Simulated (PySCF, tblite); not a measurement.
# C₄H₇N: protonation, NMR shifts

Aim: compute the protonation, NMR shifts of C₄H₇N (`CC(C)C#N`).

Computed with tblite 0.8.0 and PySCF 2.14.0 and routines of our own; the level stands in each step. Atoms count from 0.

## 1. The starting structure

12 atoms, charge 0, multiplicity 1; geometry from: start built from the parent or by distance geometry.

## 2. Optimising the geometry with GFN2-xTB

What the job is given:

```
{"job": {"kind": "relax", "xc": "GFN2-xTB", "basis": "xTB"}, "charge": 0, "multiplicity": 1}
C      0.998300    -0.792200     0.393500
C      0.140600     0.202300    -0.417300
C     -1.300500    -0.131400    -0.234800
C      0.462900     1.573500     0.067400
N      0.710900     2.596200     0.483400
H      1.211800    -0.299500     1.349400
H      0.440500    -1.733800     0.595300
H      1.911000    -0.972400    -0.221600
H      0.452900     0.194100    -1.471600
H     -1.858800     0.742900     0.225200
H     -1.693500    -0.378700    -1.254200
H     -1.473600    -1.002400     0.433100
```

On the command line:

```sh
$ OMP_NUM_THREADS=1 python redox_run.py task.json out
```

This one command runs all jobs of the session in turn.

The program printed:

```text
step      E/eV     max force
  0    -408.15142    2.664
  1    -408.17822    5.412
  2    -408.32395    1.129
  3    -408.36076    0.481
  4    -408.39324    0.441
  5    -408.41576    0.522
  6    -408.42897    0.310
  7    -408.43820    0.208
  8    -408.44247    0.143
  9    -408.44412    0.111
 10    -408.44570    0.111
 11    -408.44839    0.137
 12    -408.45207    0.161
 13    -408.45605    0.171
 14    -408.45942    0.157
 15    -408.46211    0.138
 16    -408.46460    0.117
 17    -408.46647    0.096
 18    -408.46756    0.085
 19    -408.46865    0.105
 20    -408.47048    0.141
 21    -408.47370    0.210
 22    -408.47856    0.250
 23    -408.48489    0.216
 24    -408.49307    0.279
 25    -408.50206    0.307
 26    -408.51100    0.242
 27    -408.50637    0.474
 28    -408.51847    0.143
 29    -408.52020    0.138
 30    -408.52265    0.133
 31    -408.52435    0.119
 32    -408.52709    0.107
 33    -408.52822    0.097
 34    -408.52969    0.094
 35    -408.53111    0.095
 36    -408.53280    0.103
 37    -408.53408    0.104
 38    -408.53502    0.087
 39    -408.53577    0.071
 40    -408.53640    0.053
 41    -408.53694    0.056
 42    -408.53734    0.054
 43    -408.53765    0.041
 44    -408.53791    0.037
 45    -408.53810    0.032
 46    -408.53824    0.031
 47    -408.53838    0.036
 48    -408.53853    0.031
 49    -408.53870    0.041
 50    -408.53890    0.045
 51    -408.53915    0.057
 52    -408.53958    0.076
 53    -408.54038    0.099
 54    -408.54178    0.124
 55    -408.54361    0.132
 56    -408.54626    0.135
 57    -408.54948    0.219
 58    -408.55180    0.224
 59    -408.54551    0.650
 60    -408.55819    0.149
 61    -408.56126    0.123
 62    -408.56143    0.510
 63    -408.56907    0.114
 64    -408.57204    0.131
 65    -408.56288    0.803
 66    -408.58258    0.258
 67    -408.58814    0.187
 68    -408.58508    0.714
 69    -408.60188    0.179
 70    -408.60605    0.127
 71    -408.60770    0.488
 72    -408.61436    0.128
 73    -408.61704    0.130
 74    -408.62447    0.132
 75    -408.62663    0.180
 76    -408.62844    0.132
 77    -408.63145    0.092
 78    -408.63213    0.068
 79    -408.63275    0.047
 80    -408.63309    0.044
 81    -408.63336    0.039
 82    -408.63349    0.038
 83    -408.63362    0.033
 84    -408.63377    0.022
 85    -408.63392    0.018
 86    -408.63399    0.017
 87    -408.63402    0.016
 88    -408.63403    0.013
 89    -408.63404    0.010
```

Relaxation path: (not every step is listed)

| step | energy from step 0 (eV) | largest force (eV/Å) |
| --- | --- | --- |
| 0 | 0.0000 | 2.6644 |
| 1 | -0.0268 | 5.4117 |
| 2 | -0.1725 | 1.1294 |
| 3 | -0.2093 | 0.4812 |
| 4 | -0.2418 | 0.4406 |
| 5 | -0.2643 | 0.5217 |
| 6 | -0.2776 | 0.3101 |
| 7 | -0.2868 | 0.2085 |
| 8 | -0.2911 | 0.1429 |
| 15 | -0.3107 | 0.1382 |
| 22 | -0.3271 | 0.2502 |
| 29 | -0.3688 | 0.1377 |
| 36 | -0.3814 | 0.1026 |
| 43 | -0.3862 | 0.0413 |
| 50 | -0.3875 | 0.0454 |
| 57 | -0.3981 | 0.2186 |
| 64 | -0.4206 | 0.1313 |
| 71 | -0.4563 | 0.4882 |
| 78 | -0.4807 | 0.0679 |
| 84 | -0.4824 | 0.0220 |
| 85 | -0.4825 | 0.0185 |
| 86 | -0.4826 | 0.0166 |
| 87 | -0.4826 | 0.0158 |
| 88 | -0.4826 | 0.0128 |
| 89 | -0.4826 | 0.0099 |

Distances of close pairs at the start and the end, largest changes first:

```csv
bond,before (Å),after (Å),change (Å)
C2–H9,1.135,1.088,-0.047
C1–C3,1.490,1.446,-0.044
C1–C2,1.490,1.532,+0.041
C2–H10,1.120,1.088,-0.032
C0–H7,1.115,1.088,-0.027
C0–H6,1.113,1.088,-0.025
C2–H11,1.111,1.088,-0.023
C0–C1,1.543,1.532,-0.012
```

The next job starts from the end point, and lists it.

## 3. Infrared spectrum with GFN2-xTB

What the job is given:

```
{"job": {"kind": "ir", "xc": "GFN2-xTB", "basis": "xTB"}, "charge": 0, "multiplicity": 1}
C      1.021839    -0.849931     0.252547
C      0.146800     0.232312    -0.386827
C     -1.343233    -0.039030    -0.158417
C      0.491854     1.522786     0.166643
N      0.760459     2.540084     0.613513
H      0.852930    -0.887787     1.326780
H      0.777258    -1.820739    -0.172771
H      2.076074    -0.646826     0.076752
H      0.348249     0.273424    -1.464965
H     -1.950399     0.746868    -0.603044
H     -1.618318    -0.990242    -0.609312
H     -1.561116    -0.082289     0.907048
```

The program printed:

```text
mode    cm-1     km/mol
  1     173.2      4.56
  2     191.0      0.74
  3     197.0      1.79
  4     262.6      2.31
  5     349.5      0.55
  6     547.4      4.98
  7     548.0      7.73
  8     830.1      6.77
  9     948.5      4.33
 10     963.5     13.46
 11     989.1      0.01
 12    1098.4      2.02
 13    1129.2      1.50
 14    1175.1      3.69
 15    1273.6      0.35
 16    1300.2      0.17
 17    1403.9      3.14
 18    1417.0      0.93
 19    1487.4      1.44
 20    1490.0      1.50
 21    1495.8      5.36
 22    1501.0      7.21
 23    2412.1    175.37
 24    2911.6     24.06
 25    3032.4      7.31
 26    3033.6     10.18
 27    3036.9     52.87
 28    3039.4     35.96
 29    3041.2     24.72
 30    3043.6     24.26
ZPE 265.106  H(298)-E 283.626  G(298)-E 189.132 kJ/mol  S 316.94 J/(mol K)
```

The strongest bands and the atoms that carry them (share of the mass-weighted mode):

| cm⁻¹ | km/mol | atoms |
| --- | --- | --- |
| 964 | 13.5 | C1 17 %, H7 17 %, H9 16 %, C2 14 % |
| 2412 | 175.4 | C3 60 %, N4 39 % |
| 2912 | 24.1 | H8 93 % |
| 3034 | 10.2 | H11 54 %, H5 15 %, H9 13 % |
| 3037 | 52.9 | H6 54 %, H5 23 %, H10 12 % |
| 3039 | 36.0 | H7 36 %, H9 29 %, H5 16 % |
| 3041 | 24.7 | H9 40 %, H11 33 %, H10 15 % |
| 3044 | 24.3 | H7 46 %, H5 33 %, H6 15 % |

## 4. Relaxing the molecule at PBE0-D3(BJ)/def2-SVP

Settings changed since step 3:

```diff
@@ -1,2 +1,2 @@
-{"job": {"kind": "ir", "xc": "GFN2-xTB", "basis": "xTB"}, "charge": 0, "multiplicity": 1}
+{"job": {"xc": "PBE0", "basis": "def2-SVP", "d3": "d3bj", "grid": 1, "kind": "geom"}, "charge": 0, "multiplicity": 1}
 C      1.021839    -0.849931     0.252547
```

The program printed:

```text
step   0  E = -210.97253437  max force = 0.033054
step   1  E = -210.97407040  max force = 0.002551
step   2  E = -210.97408536  max force = 0.000252
optimisation converged
```

Wall time 8.2 s (1 thread of Arm Neoverse V2, shared host).

Relaxation path:

| step | energy from step 0 (eV) | largest force component (eV/Å) |
| --- | --- | --- |
| 0 | 0.0000 | 1.6997 |
| 1 | -0.0418 | 0.1312 |
| 2 | -0.0422 | 0.0130 |

Close pairs (by a distance rule), those that changed most:

```csv
bond,before (Å),after (Å),change (Å)
C1–C3,1.446,1.466,+0.020
C3–N4,1.143,1.158,+0.014
C0–H6,1.088,1.100,+0.012
C0–H5,1.088,1.100,+0.012
C2–H10,1.088,1.100,+0.012
C2–H11,1.088,1.100,+0.012
C0–H7,1.088,1.099,+0.011
C2–H9,1.088,1.099,+0.011
```

The end geometry stands in the next job.

| at the end point | value |
| --- | --- |
| point group (found at 0.08 Å tolerance) | Cs |
| rotational constants (GHz, main isotopes) | 7.956, 3.970, 2.902 |
| dipole moment (D) | 3.93 |

## 5. Harmonic vibrations (C4H7N): PBE0-D3(BJ)/def2-SVP

What the job is given:

```
{"job": {"xc": "PBE0", "basis": "def2-SVP", "d3": "d3bj", "grid": 2, "kind": "hessian"}, "charge": 0, "multiplicity": 1}
C      1.026228    -0.853670     0.251593
C      0.142538     0.233001    -0.364263
C     -1.348994    -0.041212    -0.161806
C      0.499935     1.549695     0.170958
N      0.776878     2.583567     0.611875
H      0.861753    -0.919721     1.337560
H      0.781374    -1.829594    -0.193183
H      2.092673    -0.651312     0.078761
H      0.347136     0.279861    -1.448234
H     -1.968477     0.742187    -0.620807
H     -1.615811    -1.006248    -0.617580
H     -1.594099    -0.087604     0.909899
```

The program printed:

```text
coarse grid: 9752 points
cycle   1  E = -210.8945090438  dE =  3.429e-01  |g| = 4.417e-01  |ddm| = 3.457e+00
cycle   2  E = -210.7612479774  dE =  1.333e-01  |g| = 8.994e-01  |ddm| = 1.092e+00
cycle   3  E = -210.9412231542  dE = -1.800e-01  |g| = 1.225e-01  |ddm| = 7.184e-01
cycle   4  E = -210.9448148849  dE = -3.592e-03  |g| = 3.042e-02  |ddm| = 1.273e-01
cycle   5  E = -210.9450288463  dE = -2.140e-04  |g| = 6.512e-03  |ddm| = 3.869e-02
cycle   6  E = -210.9450401897  dE = -1.134e-05  |g| = 9.016e-04  |ddm| = 9.669e-03
cycle   7  E = -210.9450403709  dE = -1.813e-07  |g| = 2.757e-04  |ddm| = 1.517e-03
final grid: 93432 points
cycle   8  E = -210.9740994826  dE = -1.909e-05  |g| = 5.931e-03  |ddm| = 2.463e-02
cycle   9  E = -210.9740981440  dE =  1.339e-06  |g| = 6.404e-03  |ddm| = 1.225e-02
cycle  10  E = -210.9741088494  dE = -1.071e-05  |g| = 6.713e-04  |ddm| = 6.419e-03
cycle  11  E = -210.9741089295  dE = -8.015e-08  |g| = 3.632e-04  |ddm| = 8.862e-04
cycle  12  E = -210.9741089576  dE = -2.803e-08  |g| = 5.812e-05  |ddm| = 2.819e-04
cycle  13  E = -210.9741089584  dE = -8.054e-10  |g| = 9.539e-06  |ddm| = 6.851e-05
cycle  14  E = -210.9741089584  dE = -2.075e-11  |g| = 2.563e-06  |ddm| = 1.657e-05
converged SCF energy = -210.9741089584

mode    cm-1
  1     187.4
  2     220.5
  3     233.1
  4     290.4
  5     354.8
  6     558.1
  7     578.9
  8     791.2
  9     933.0
 10     951.4
 11     975.4
 12    1117.5
 13    1148.2
 14    1191.5
 15    1313.6
 16    1342.9
 17    1384.8
 18    1403.8
 19    1457.5
 20    1460.5
 21    1472.0
 22    1483.1
 23    2404.9
 24    3064.2
 25    3065.2
 26    3070.4
 27    3163.6
 28    3165.9
 29    3172.4
 30    3172.7
ZPE 269.931  H(298)-E 287.982  G(298)-E 194.593 kJ/mol  S 313.23 J/(mol K)
```

Wall time 2 min (1 thread of Arm Neoverse V2, shared host); peak memory 1.5 GiB.

Zero-point energy 269.93 kJ/mol (xTB gave 265.11).

## 6. Single point (C4H7N): wB97X-D3(BJ)/def2-TZVP

Geometry: PBE0-D3(BJ)/def2-SVP.

Settings changed since step 5:

```diff
@@ -1,2 +1,2 @@
-{"job": {"xc": "PBE0", "basis": "def2-SVP", "d3": "d3bj", "grid": 2, "kind": "hessian"}, "charge": 0, "multiplicity": 1}
+{"job": {"kind": "sp", "xc": "wB97X", "basis": "def2-TZVP", "d3": "d3bj", "grid": 2}, "charge": 0, "multiplicity": 1}
 C      1.026228    -0.853670     0.251593
```

The program printed:

```text
coarse grid: 9752 points
cycle   1  E = -211.5096077451  dE =  5.480e-01  |g| = 5.044e-01  |ddm| = 2.448e+00
cycle   2  E = -211.4561166654  dE =  5.349e-02  |g| = 7.721e-01  |ddm| = 1.113e+00
cycle   3  E = -211.5761325288  dE = -1.200e-01  |g| = 3.606e-02  |ddm| = 6.288e-01
cycle   4  E = -211.5765236484  dE = -3.911e-04  |g| = 1.846e-02  |ddm| = 6.363e-02
cycle   5  E = -211.5766044441  dE = -8.080e-05  |g| = 3.502e-03  |ddm| = 1.831e-02
cycle   6  E = -211.5766088705  dE = -4.426e-06  |g| = 9.622e-04  |ddm| = 7.212e-03
final grid: 93432 points
cycle   7  E = -211.5607411415  dE = -4.002e-05  |g| = 2.616e-03  |ddm| = 5.461e-02
cycle   8  E = -211.5607417923  dE = -6.508e-07  |g| = 2.222e-03  |ddm| = 4.763e-03
cycle   9  E = -211.5607427635  dE = -9.711e-07  |g| = 6.902e-04  |ddm| = 1.893e-03
cycle  10  E = -211.5607428497  dE = -8.625e-08  |g| = 2.906e-04  |ddm| = 6.183e-04
cycle  11  E = -211.5607428679  dE = -1.819e-08  |g| = 2.280e-05  |ddm| = 2.889e-04
cycle  12  E = -211.5607428682  dE = -2.739e-10  |g| = 9.258e-06  |ddm| = 5.980e-05
converged SCF energy = -211.5607428682
```

Wall time 7 s (1 thread of Arm Neoverse V2, shared host); peak memory 0.67 GiB.

## 7. Geometry optimisation with GFN2-xTB

This step treats C4H8N+, `CC(C)C#[NH+]`.

What the job is given:

```
{"job": {"kind": "relax", "xc": "GFN2-xTB", "basis": "xTB"}, "charge": 1, "multiplicity": 1}
C      1.042500    -0.859800     0.246300
C      0.131800     0.241700    -0.387300
C     -1.331500    -0.048800    -0.158600
C      0.497400     1.564300     0.150400
N      0.773700     2.579700     0.623200
H      0.850800    -0.921400     1.328800
H      0.781800    -1.823800    -0.204200
H      2.104100    -0.642300     0.083800
H      0.356100     0.273000    -1.449500
H     -1.977800     0.739500    -0.615500
H     -1.622700    -1.010200    -0.624500
H     -1.602600    -0.094300     0.909800
H     -0.336500     2.070000    -0.229800
```

The program printed:

```text
step      E/eV     max force
  0    -406.91656    4.449
  1    -406.94478    5.796
  2    -407.19037    0.935
  3    -407.21570    0.883
  4    -407.26684    1.272
  5    -407.32312    0.815
  6    -407.36472    0.972
  7    -407.45987    1.573
  8    -407.62755    3.142
  9    -407.77625    4.863
 10    -407.81398    6.420
 11    -407.79431    6.014
 12    -407.80011    6.372
 13    -407.79231    6.255
 14    -407.80985    6.443
 15    -407.82268    6.491
 16    -407.89394    6.538
 17    -408.03183    6.853
 18    -408.38643    7.100
 19    -409.03382    7.407
 20    -409.67657    7.447
 21    -409.97177    1.686
 22    -410.08140    1.996
 23    -410.16169    0.639
 24    -410.19864    0.505
 25    -410.21828    0.550
 26    -410.22879    0.293
 27    -410.23869    0.258
 28    -410.24815    0.276
 29    -410.25861    0.263
 30    -410.26615    0.214
 31    -410.27257    0.219
 32    -410.27844    0.236
 33    -410.28512    0.274
 34    -410.29156    0.202
 35    -410.29794    0.268
 36    -410.30340    0.189
 37    -410.31109    0.206
 38    -410.31963    0.383
 39    -410.33080    0.520
 40    -410.33969    0.247
 41    -410.34468    0.197
 42    -410.34759    0.188
 43    -410.35010    0.131
 44    -410.35198    0.152
 45    -410.35350    0.226
 46    -410.35502    0.126
 47    -410.35642    0.169
 48    -410.35726    0.071
 49    -410.35763    0.064
 50    -410.35792    0.078
 51    -410.35835    0.109
 52    -410.35884    0.087
 53    -410.35919    0.052
 54    -410.35942    0.048
 55    -410.35965    0.061
 56    -410.35992    0.075
 57    -410.36015    0.048
 58    -410.36030    0.027
 59    -410.36041    0.030
 60    -410.36054    0.044
 61    -410.36071    0.051
 62    -410.36088    0.040
 63    -410.36100    0.020
 64    -410.36106    0.018
 65    -410.36109    0.015
 66    -410.36112    0.016
 67    -410.36114    0.013
 68    -410.36116    0.016
 69    -410.36118    0.017
 70    -410.36121    0.014
 71    -410.36125    0.011
 72    -410.36127    0.012
 73    -410.36129    0.015
 74    -410.36130    0.018
 75    -410.36133    0.014
 76    -410.36135    0.009
```

Along the way: (not every step is listed)

```csv
step,energy from step 0 (eV),largest force (eV/Å)
0,0.0000,4.4490
1,-0.0282,5.7963
2,-0.2738,0.9355
3,-0.2991,0.8828
4,-0.3503,1.2718
5,-0.4066,0.8150
6,-0.4482,0.9725
7,-0.5433,1.5732
8,-0.7110,3.1422
14,-0.8933,6.4429
20,-2.7600,7.4475
26,-3.3122,0.2930
32,-3.3619,0.2356
38,-3.4031,0.3828
44,-3.4354,0.1521
50,-3.4414,0.0784
56,-3.4434,0.0747
62,-3.4443,0.0396
68,-3.4446,0.0158
71,-3.4447,0.0114
72,-3.4447,0.0124
73,-3.4447,0.0154
74,-3.4447,0.0185
75,-3.4448,0.0139
76,-3.4448,0.0093
```

Close pairs (by a distance rule), those that changed most:

```
  bond  before (Å)  after (Å)  change (Å)
C3–H12       1.047      2.151      +1.104
N4–H12       1.490      1.001      -0.489
 C1–C3       1.474      1.400      -0.074
 C1–C2       1.509      1.544      +0.034
 C2–H9       1.117      1.087      -0.030
C2–H10       1.107      1.086      -0.021
 C0–C1       1.563      1.543      -0.020
C2–H11       1.103      1.087      -0.017
```

The final coordinates are the input of the step that follows.

## 8. Harmonic vibrations with GFN2-xTB

What the job is given:

```
{"job": {"kind": "ir", "xc": "GFN2-xTB", "basis": "xTB"}, "charge": 1, "multiplicity": 1}
C      1.039203    -0.814259     0.280832
C      0.059478     0.099731    -0.485157
C     -1.414259    -0.286596    -0.237554
C      0.259107     1.426648    -0.085589
N      0.407333     2.498925     0.302591
H      0.849204    -0.774445     1.349838
H      0.888417    -1.835653    -0.057672
H      2.072745    -0.537723     0.091496
H      0.272292     0.040018    -1.562023
H     -2.094441     0.379065    -0.761887
H     -1.568175    -1.296343    -0.607702
H     -1.645620    -0.270172     0.823904
H      0.541741     3.438427     0.621823
```

The program printed:

```text
mode    cm-1     km/mol
  1     132.0      5.03
  2     164.7      3.34
  3     170.8      0.02
  4     234.2      0.87
  5     329.6      0.19
  6     441.6    118.95
  7     444.6    140.63
  8     560.6     40.97
  9     568.2     65.89
 10     837.1      9.61
 11     942.7     15.03
 12     957.0     57.47
 13     974.4      0.01
 14    1064.3      5.14
 15    1080.1      0.10
 16    1142.7      1.86
 17    1178.3      9.75
 18    1242.5     12.63
 19    1392.1     18.08
 20    1407.9      4.03
 21    1457.2      6.03
 22    1457.6      7.48
 23    1468.0     33.85
 24    1470.3     21.14
 25    2331.5    395.87
 26    2884.2      9.04
 27    3063.4      2.73
 28    3064.7      0.04
 29    3066.4      0.04
 30    3067.7      2.00
 31    3068.6      1.79
 32    3070.2      3.79
 33    3511.9    738.18
ZPE 288.582  H(298)-E 309.108  G(298)-E 210.834 kJ/mol  S 329.61 J/(mol K)
```

The strongest bands and the atoms that carry them (share of the mass-weighted mode):

```csv
cm⁻¹,km/mol,atoms
442,119.0,"H12 39 %, C3 36 %, N4 18 %"
445,140.6,"H12 49 %, C3 20 %, N4 16 %"
561,41.0,"H12 38 %, C3 28 %"
568,65.9,"H12 47 %, C3 37 %"
957,57.5,"C1 18 %, H7 13 %, H9 12 %, C2 10 %"
1468,33.9,"H10 21 %, H7 21 %, H9 20 %, H6 19 %"
2332,395.9,"C3 62 %, N4 31 %"
3512,738.2,"H12 89 %, N4 10 %"
```

## 9. Optimising the geometry at PBE0-D3(BJ)/def2-SVP

This step treats C₄H₈N+, `CC(C)C#[NH+]`.

Settings changed since step 8:

```diff
@@ -1,2 +1,2 @@
-{"job": {"kind": "ir", "xc": "GFN2-xTB", "basis": "xTB"}, "charge": 1, "multiplicity": 1}
+{"job": {"xc": "PBE0", "basis": "def2-SVP", "d3": "d3bj", "grid": 1, "kind": "geom"}, "charge": 1, "multiplicity": 1}
 C      1.039203    -0.814259     0.280832
```

The program printed:

```text
step   0  E = -211.29514282  max force = 0.030990
step   1  E = -211.29738246  max force = 0.004881
step   2  E = -211.29741746  max force = 0.002162
step   3  E = -211.29745601  max force = 0.001059
step   4  E = -211.29745753  max force = 0.000123
optimisation converged
```

Wall time 15 s (1 thread of Arm Neoverse V2, shared host).

Along the way:

```
step  energy from step 0 (eV)  largest force component (eV/Å)
   0                   0.0000                          1.5936
   1                  -0.0609                          0.2510
   2                  -0.0619                          0.1112
   3                  -0.0629                          0.0545
   4                  -0.0630                          0.0063
```

Distances of close pairs at the start and the end, largest changes first:

| bond | before (Å) | after (Å) | change (Å) |
| --- | --- | --- | --- |
| C1–C3 | 1.400 | 1.444 | +0.044 |
| N4–H12 | 1.001 | 1.015 | +0.014 |
| C0–H5 | 1.086 | 1.099 | +0.012 |
| C2–H11 | 1.087 | 1.099 | +0.012 |
| C2–H10 | 1.086 | 1.099 | +0.012 |
| C0–H6 | 1.087 | 1.099 | +0.012 |
| C0–H7 | 1.087 | 1.098 | +0.012 |
| C2–H9 | 1.087 | 1.098 | +0.012 |

The end geometry stands in the next job.

```
                         at the end point                value
  point group (found at 0.08 Å tolerance)                   Cs
rotational constants (GHz, main isotopes)  7.779, 3.781, 2.780
```

## 10. Harmonic vibrations (C4H8N+): PBE0-D3(BJ)/def2-SVP

What the job is given:

```
{"job": {"xc": "PBE0", "basis": "def2-SVP", "d3": "d3bj", "grid": 2, "kind": "hessian"}, "charge": 1, "multiplicity": 1}
C      1.042592    -0.833193     0.284809
C      0.046733     0.084487    -0.445788
C     -1.428515    -0.299055    -0.235356
C      0.259393     1.456441    -0.047781
N      0.424498     2.543248     0.285029
H      0.854140    -0.838564     1.367443
H      0.893183    -1.852902    -0.095917
H      2.085963    -0.546178     0.096822
H      0.275528     0.087738    -1.530063
H     -2.112074     0.365128    -0.781225
H     -1.562783    -1.319800    -0.618894
H     -1.689155    -0.294740     0.832202
H      0.571861     3.506022     0.571123
```

The program printed:

```text
coarse grid: 10368 points
cycle   1  E = -211.2340270152  dE =  7.267e-01  |g| = 3.532e-01  |ddm| = 3.550e+00
cycle   2  E = -211.2250817270  dE =  8.945e-03  |g| = 4.244e-01  |ddm| = 9.547e-01
cycle   3  E = -211.2662088969  dE = -4.113e-02  |g| = 1.174e-01  |ddm| = 4.211e-01
cycle   4  E = -211.2687838840  dE = -2.575e-03  |g| = 4.613e-02  |ddm| = 1.001e-01
cycle   5  E = -211.2692616823  dE = -4.778e-04  |g| = 5.450e-03  |ddm| = 3.611e-02
cycle   6  E = -211.2692674999  dE = -5.818e-06  |g| = 2.539e-03  |ddm| = 9.759e-03
final grid: 98800 points
cycle   7  E = -211.2974653355  dE = -1.899e-05  |g| = 8.298e-03  |ddm| = 2.549e-02
cycle   8  E = -211.2974551665  dE =  1.017e-05  |g| = 1.051e-02  |ddm| = 1.765e-02
cycle   9  E = -211.2974823224  dE = -2.716e-05  |g| = 2.701e-03  |ddm| = 1.032e-02
cycle  10  E = -211.2974838467  dE = -1.524e-06  |g| = 3.153e-04  |ddm| = 1.756e-03
cycle  11  E = -211.2974838702  dE = -2.351e-08  |g| = 6.322e-05  |ddm| = 3.944e-04
cycle  12  E = -211.2974838713  dE = -1.015e-09  |g| = 1.009e-05  |ddm| = 8.705e-05
cycle  13  E = -211.2974838713  dE = -2.626e-11  |g| = 1.676e-06  |ddm| = 2.336e-05
converged SCF energy = -211.2974838713

mode    cm-1
  1     167.4
  2     198.8
  3     212.1
  4     275.4
  5     344.2
  6     567.0
  7     587.1
  8     628.2
  9     637.2
 10     785.6
 11     921.3
 12     939.8
 13     973.5
 14    1098.3
 15    1119.7
 16    1177.8
 17    1258.8
 18    1316.0
 19    1383.5
 20    1407.0
 21    1453.4
 22    1454.3
 23    1469.9
 24    1479.2
 25    2392.9
 26    3048.1
 27    3080.1
 28    3080.9
 29    3191.7
 30    3192.2
 31    3194.1
 32    3194.5
 33    3715.9
ZPE 298.743  H(298)-E 317.894  G(298)-E 222.446 kJ/mol  S 320.14 J/(mol K)
```

Run time: 2.4 min. Hardware: 1 thread of Arm Neoverse V2, shared host; peak memory 1.6 GiB.

Zero-point energy 298.74 kJ/mol (xTB gave 288.58).

(Part 1 of 2 ends here.)
